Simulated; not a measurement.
The input, for the program:

```yaml
crystal:
  periodic: [false, false, false]
  atoms:
    - {symbol: Be, position_ang: [0.000000, 0.000000, 0.000000]}
    - {symbol: Be, position_ang: [0.000000, 0.000000, 2.172800]}
basis:
  gaussian: {orbitals: def2-SVPD}
correlation: {method: fic_mrcisd_q_relaxed, electrons: valence, active_space: {window: {electrons: 4, orbitals: 2}}}
accuracy: high
```

```sh
$ dft run in.yaml --threads 1 --pin off --events-out ev --progress --plain --max-ram 2393MiB
```

**Question.** Roughly how long does this take on 1 thread of Arm Neoverse V1, shared host, and how much host memory?

**Answer.** 0.49 s wall and 0.15 GiB.

```
555 factors; integrals over basis functions are off by at most 2.6e-9 eV
mean field evaluation 1: about -791.1596 eV, gradient 4.2e0 eV
mean field evaluation 2: about -791.1633 eV, gradient 4.2e0 eV
mean field evaluation 4: about -791.3967 eV, gradient 5.3e-1 eV
mean field evaluation 8: about -791.4011 eV, gradient 3.7e-4 eV
mean field -791.40110409 eV, -29.0834541445 hartree, gradient 2.6e-8 eV, S^2 0.000000; 0 other end points of the search recorded, 0 dependent functions left out; unrestricted orbitals would lower it
reference -791.40110409 eV, -29.0834541445 hartree; 4, 4 occupied and 20, 20 virtual orbitals, 555 factors
state -791.40110409 eV, -29.0834541445 hartree
contracted CI cycle   1: correlation 0.00000000 eV, 0.0000000000 hartree, residual 6.71e0 eV
contracted CI cycle   2: correlation -2.15788593 eV, -0.0793008453 hartree, residual 3.34e0 eV
contracted CI cycle   3: correlation -2.42530072 eV, -0.0891281575 hartree, residual 1.75e0 eV
contracted CI cycle   4: correlation -2.47723911 eV, -0.0910368582 hartree, residual 7.92e-1 eV
contracted CI cycle   5: correlation -2.48602717 eV, -0.0913598134 hartree, residual 3.56e-1 eV
contracted CI cycle   6: correlation -2.48851138 eV, -0.0914511066 hartree, residual 1.37e-1 eV
contracted CI cycle   7: correlation -2.48897444 eV, -0.0914681235 hartree, residual 7.81e-2 eV
contracted CI cycle   8: correlation -2.48903769 eV, -0.0914704478 hartree, residual 2.43e-2 eV
contracted CI cycle   9: correlation -2.48904583 eV, -0.0914707469 hartree, residual 1.04e-2 eV
contracted CI cycle  10: correlation -2.48904707 eV, -0.0914707925 hartree, residual 3.57e-3 eV
contracted CI cycle  11: correlation -2.48904726 eV, -0.0914707995 hartree, residual 1.54e-3 eV
contracted CI cycle  12: correlation -2.48904729 eV, -0.0914708007 hartree, residual 6.64e-4 eV
contracted CI cycle  13: correlation -2.48904730 eV, -0.0914708011 hartree, residual 4.83e-4 eV
contracted CI cycle  14: correlation -2.48904730 eV, -0.0914708013 hartree, residual 2.62e-4 eV
contracted CI cycle  15: correlation -2.48904730 eV, -0.0914708013 hartree, residual 6.57e-5 eV
contracted CI cycle  16: correlation -2.48904730 eV, -0.0914708013 hartree, residual 2.33e-5 eV
contracted CI cycle  17: correlation -2.48904730 eV, -0.0914708013 hartree, residual 8.77e-6 eV
contracted CI cycle  18: correlation -2.48904730 eV, -0.0914708013 hartree, residual 2.46e-6 eV
contracted CI cycle  19: correlation -2.48904730 eV, -0.0914708013 hartree, residual 8.21e-7 eV
contracted CI cycle  20: correlation -2.48904730 eV, -0.0914708013 hartree, residual 3.97e-7 eV
state -791.40110409 eV, -29.0834541445 hartree; corrected -794.50993061 eV, -29.1977014117 hartree
Total energy: -794.50993061 eV, -29.1977014117 hartree
```

The active space holds one configuration alone, so it describes no static correlation.

Natural occupations: 2.0000 2.0000.
